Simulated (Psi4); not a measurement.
**CAM-B3LYP/def2-SVP run of C2Cl4 (tetrachloroethylene)**

Aim: the energy change on altering one bond length of C2Cl4 (tetrachloroethylene) at CAM-B3LYP/def2-SVP, from 2 runs. 

The results are computed with Psi4 1.11.

2 further runs of the same task are left out: 2 set aside as unsound or not needed. Runs told in other sessions of the task aren't counted.

### 1 The molecule

C2Cl4 has 6 atoms, charge 0, and is taken as a singlet. SMILES: `ClC(Cl)=C(Cl)Cl`. Geometry: relaxed at PBE0-D4/def2-TZVP.

Bond lengths: Cl1–C2 1.703 Å, C2–Cl3 1.703 Å, C2–C4 1.339 Å, C4–Cl5 1.703 Å, C4–Cl6 1.703 Å. Angles: Cl1–C2–Cl3 115.6°, Cl1–C2–C4 122.2°, Cl3–C2–C4 122.2°, C2–C4–Cl5 122.2°, C2–C4–Cl6 122.2°, Cl5–C4–Cl6 115.6°.

### 2 Energy and gradient at CAM-B3LYP/def2-SVP

The input, input.json:

```json
{
  "schema_name": "qcschema_input",
  "schema_version": 1,
  "molecule": {
    "schema_name": "qcschema_molecule",
    "schema_version": 2,
    "symbols": ["Cl", "C", "Cl", "C", "Cl", "Cl"],
    "geometry": [-1.3393056, -3.80821388, 0.05149504, -1.10985505, -0.59830619, 0.10385935, -3.889491, 0.9894228, 0.43788734, 1.10985505, 0.59830619, -0.10387825, 3.889491, -0.9894228, -0.43788734, 1.3393056, 3.80819498, -0.05149504],
    "molecular_charge": 0,
    "molecular_multiplicity": 1,
    "fix_symmetry": "c1"
  },
  "driver": "gradient",
  "model": {
    "method": "cam-b3lyp",
    "basis": "def2-SVP"
  },
  "keywords": {
    "puream": true,
    "e_convergence": 1e-09,
    "d_convergence": 1e-08,
    "scf_type": "pk",
    "dft_radial_points": 99,
    "dft_spherical_points": 590,
    "scf_properties": ["MULLIKEN_CHARGES", "LOWDIN_CHARGES", "MAYER_INDICES"]
  }
}
```

On the command line:

```console
$ psi4 --qcschema input.json -n 1 --memory 2200MB
```

stdout, cut to the lines that bear on the results:

```text
[...]
  Running in c1 symmetry.
[...]
  Nuclear repulsion =  496.558399083261349
[...]
  Multiplicity = 1
[...]
  Nalpha       = 40
  Nbeta        = 40
[...]
    Number of basis functions: 100
[...]
   @RKS iter   1: -1916.30176260111466    2.84552e-01   2.52664e-03 ADIIS/DIIS
[...]
   @RKS iter  10: -1916.33451184713817   -5.22959e-12   2.75959e-09 DIIS
[...]
    Orbital Energies [Eh]
    ---------------------
    Doubly Occupied:
       1A   -101.605352     2A   -101.605338     3A   -101.605309
       4A   -101.605252     5A    -10.384223     6A    -10.383492
       7A     -9.561334     8A     -9.561314     9A     -9.561293
      10A     -9.561255    11A     -7.331904    12A     -7.331895
      13A     -7.331890    14A     -7.331868    15A     -7.320989
      16A     -7.320989    17A     -7.320980    18A     -7.320978
      19A     -7.320635    20A     -7.320620    21A     -7.320603
      22A     -7.320592    23A     -1.048890    24A     -0.993237
      25A     -0.949100    26A     -0.922189    27A     -0.804003
      28A     -0.632456    29A     -0.582446    30A     -0.577763
      31A     -0.527149    32A     -0.502030    33A     -0.449690
      34A     -0.425396    35A     -0.414429    36A     -0.411396
[...]
  @RKS Final Energy: -1916.33451184713817
   => Energetics <=
    Nuclear Repulsion Energy =            496.5583990832613495
    One-Electron Energy =               -3632.3138054703786111
    Two-Electron Energy =                1313.9664875417813619
    DFT Exchange-Correlation Energy =     -94.5455930018023736
    Empirical Dispersion Energy =           0.0000000000000000
    VV10 Nonlocal Energy =                  0.0000000000000000
    Total Energy =                      -1916.3345118471381738
[...]
 Multipole Moments:
 ------------------------------------------------------------------------------------
     Multipole            Electronic (a.u.)      Nuclear  (a.u.)        Total (a.u.)
 ------------------------------------------------------------------------------------
 L = 1.  Multiply by 2.5417464519 to convert [e a0] to [Debye]
 Dipole X            :          0.0000046           -0.0000000            0.0000046
 Dipole Y            :          0.0000111            0.0000013            0.0000125
 Dipole Z            :          0.0000033           -0.0000027            0.0000006
 Magnitude           :                                                    0.0000133
[...]
  Mulliken Charges: (a.u.)
   Center  Symbol    Alpha    Beta     Spin     Total
       1    CL     8.50816  8.50816  0.00000 -0.01632
       2     C     2.98368  2.98368  0.00000  0.03264
       3    CL     8.50816  8.50816  0.00000 -0.01632
       4     C     2.98368  2.98368  0.00000  0.03264
       5    CL     8.50816  8.50816  0.00000 -0.01632
       6    CL     8.50816  8.50816  0.00000 -0.01632
   Total alpha = 40.00000, Total beta = 40.00000, Total charge = -0.00000
  Lowdin Charges: (a.u.)
   Center  Symbol    Alpha    Beta     Spin     Total
[...]
  -Total Gradient:
     Atom            X                  Y                   Z
    ------   -----------------  -----------------  -----------------
       1        0.000383898281     0.009358127974     0.000183384740
       2       -0.001017056415    -0.000545149286     0.000094145163
       3        0.007947403416    -0.004868948423    -0.000962556362
       4        0.001018091628     0.000549682811    -0.000094710294
       5       -0.007948077067     0.004869728439     0.000962926994
       6       -0.000384259743    -0.009363441587    -0.000183188129
[...]
```

The result, in JSON:

```text
{
 "driver": "gradient",
 "model": {
  "method": "cam-b3lyp",
  "basis": "def2-SVP"
 },
 "success": true,
 "return_result": [0.00038389828149280533, 0.009358127973563779, 0.00018338473982571586, -0.001017056414655701, -0.0005451492862499283, 9.414516283162526e-05, 0.007947403416073695, -0.004868948423219416, -0.0009625563618819825, 0.0010180916280290303, 0.0005496828109351135, -9.471029429723721e-05, -0.007948077067049225, 0.004869728438887361, 0.0009629269938291399, -0.00038425974251356937, -0.009363441586558996, -0.00018318812916504968],
 "properties": {
  "calcinfo_nbasis": 100,
  "calcinfo_nmo": 100,
  "calcinfo_nalpha": 40,
  "calcinfo_nbeta": 40,
  "calcinfo_natom": 6,
  "nuclear_repulsion_energy": 496.55839908326135,
  "return_energy": -1916.3345118471382,
  "return_gradient": [0.00038389828149280533, 0.009358127973563779, 0.00018338473982571586, -0.001017056414655701, -0.0005451492862499283, 9.414516283162526e-05, 0.007947403416073695, -0.004868948423219416, -0.0009625563618819825, 0.0010180916280290303, 0.0005496828109351135, -9.471029429723721e-05, -0.007948077067049225, 0.004869728438887361, 0.0009629269938291399, -0.00038425974251356937, -0.009363441586558996, -0.00018318812916504968],
  "scf_one_electron_energy": -3632.3138054703786,
  "scf_two_electron_energy": 1313.9664875417814,
  "scf_xc_energy": -94.54559300180237,
  "scf_dipole_moment": [4.624874924585853e-06, 1.2465828847396665e-05, 5.70845957045818e-07],
  "scf_total_energy": -1916.3345118471382,
  "scf_total_gradient": [0.00038389828149280533, 0.009358127973563779, 0.00018338473982571586, -0.001017056414655701, -0.0005451492862499283, 9.414516283162526e-05, 0.007947403416073695, -0.004868948423219416, -0.0009625563618819825, 0.0010180916280290303, 0.0005496828109351135, -9.471029429723721e-05, -0.007948077067049225, 0.004869728438887361, 0.0009629269938291399, -0.00038425974251356937, -0.009363441586558996, -0.00018318812916504968],
  "scf_iterations": 10
 }
}
```

Run time: 47 s. Hardware: 1 thread of Intel Xeon Platinum 8259CL at 2.50GHz (Skylake/Cascade Lake), shared host; peak memory 1.2 GiB.

### 3 The distorted shape at the same level

The input, job.py:

```python
import psi4

psi4.set_memory('2200 MB')
psi4.set_num_threads(1)
psi4.core.set_output_file('psi4.out', False)

geom = psi4.geometry("""
0 1
Cl    -1.61465003    -7.66015413    -0.01134214
C     -1.10985505    -0.59830619     0.10385935
Cl    -3.88949100     0.98942280     0.43788734
C      1.10985505     0.59830619    -0.10387825
Cl     3.88949100    -0.98942280    -0.43788734
Cl     1.33930560     3.80819498    -0.05149504
units au
symmetry c1
""")

psi4.set_options({
    'basis': 'def2-SVP',
    'puream': True,
    'e_convergence': 1e-09,
    'd_convergence': 1e-08,
    'scf_type': 'pk',
    'dft_radial_points': 99,
    'dft_spherical_points': 590,
})

energy_value, wavefunction = psi4.gradient("CAM-B3LYP", return_wfn=True)
psi4.oeprop(wavefunction, "MULLIKEN_CHARGES", "WIBERG_LOWDIN_INDICES", "LOWDIN_CHARGES", title="CAM-B3LYP")
print('gradient / Eh bohr^-1')
print(energy_value.np.round(6))
print(f'energy = {wavefunction.energy():.10f} Eh')
```

On the command line:

```console
$ python job.py
```

psi4.out, cut to the lines that bear on the results:

```text
[...]
  Running in c1 symmetry.
[...]
  Nuclear repulsion =  423.493282896498215
[...]
  Multiplicity = 1
[...]
  Nalpha       = 40
  Nbeta        = 40
[...]
    Number of basis functions: 100
[...]
   @RKS iter   1: -1915.93144480746582    2.17243e-02   4.18803e-03 ADIIS/DIIS
[...]
   @RKS iter  18: -1916.13282880708880   -3.59250e-11   7.02106e-09 DIIS
[...]
  @RKS Final Energy: -1916.13282880708880
   => Energetics <=
    Nuclear Repulsion Energy =            423.4932828964982150
    One-Electron Energy =               -3485.5638199908912611
    Two-Electron Energy =                1240.3206615918957141
    DFT Exchange-Correlation Energy =     -94.3829533045915952
    Empirical Dispersion Energy =           0.0000000000000000
    VV10 Nonlocal Energy =                  0.0000000000000000
    Total Energy =                      -1916.1328288070887993
[...]
 Multipole Moments:
 ------------------------------------------------------------------------------------
     Multipole            Electronic (a.u.)      Nuclear  (a.u.)        Total (a.u.)
 ------------------------------------------------------------------------------------
 L = 1.  Multiply by 2.5417464519 to convert [e a0] to [Debye]
 Dipole X            :          0.0298479            0.0195345            0.0493824
 Dipole Y            :          1.5966637            0.2732794            1.8699431
 Dipole Z            :          0.0350351            0.0044553            0.0394904
 Magnitude           :                                                    1.8710119
[...]
  -Total Gradient:
     Atom            X                  Y                   Z
    ------   -----------------  -----------------  -----------------
       1       -0.001891985904    -0.024862733794    -0.000393380719
       2        0.013432856994    -0.034064052738    -0.002246114808
       3       -0.010202521634     0.030733431746     0.001822102563
       4        0.003868744063     0.033547330662     0.000391028241
       5       -0.005025304522     0.005675576011     0.000670880332
       6       -0.000184007054    -0.011030782012    -0.000244308079
[...]
```

On the terminal:

```text
gradient / Eh bohr^-1
[[-0.001892 -0.024863 -0.000393]
 [ 0.013433 -0.034064 -0.002246]
 [-0.010203  0.030733  0.001822]
 [ 0.003869  0.033547  0.000391]
 [-0.005025  0.005676  0.000671]
 [-0.000184 -0.011031 -0.000244]]
energy = -1916.1328288071 Eh
```

Wall time 45 s (1 thread of Intel Xeon Platinum 8259CL at 2.50GHz (Skylake/Cascade Lake), shared host); peak memory 1.1 GiB.

### 4 Outcome

Level: CAM-B3LYP/def2-SVP.

```
                                                          quantity           value
                                         first shape: total energy  -1916.33451 Eh
                                        first shape: dipole moment          0.00 D
                                          first shape: HOMO energy        -8.30 eV
                                          first shape: LUMO energy         0.47 eV
                                        first shape: HOMO–LUMO gap         8.78 eV
                             first shape: largest force on an atom      0.482 eV/Å
                                     distorted shape: total energy  -1916.13283 Eh
                                    distorted shape: dipole moment          4.76 D
                                      distorted shape: HOMO energy        -8.77 eV
                                      distorted shape: LUMO energy        -5.53 eV
                                    distorted shape: HOMO–LUMO gap         3.24 eV
                         distorted shape: largest force on an atom      1.886 eV/Å
energy change with the Cl1–C2 bond stretched from 1.703 to 3.747 Å        5.488 eV
```

One bond (distorted shape) is far stretched, which a spin-restricted single reference describes badly; a broken-symmetry solution may lie lower. With the Cl1–C2 bond stretched from 1.703 to 3.747 Å the energy rises by 5.49 eV (127 kcal/mol). The first shape isn't relaxed at this level, so the change isn't measured from a minimum. A restricted reference can't describe the breaking bond well at this length. The largest force (first shape) is 0.48 eV/Å: the shape isn't a stationary point for this species at this level.
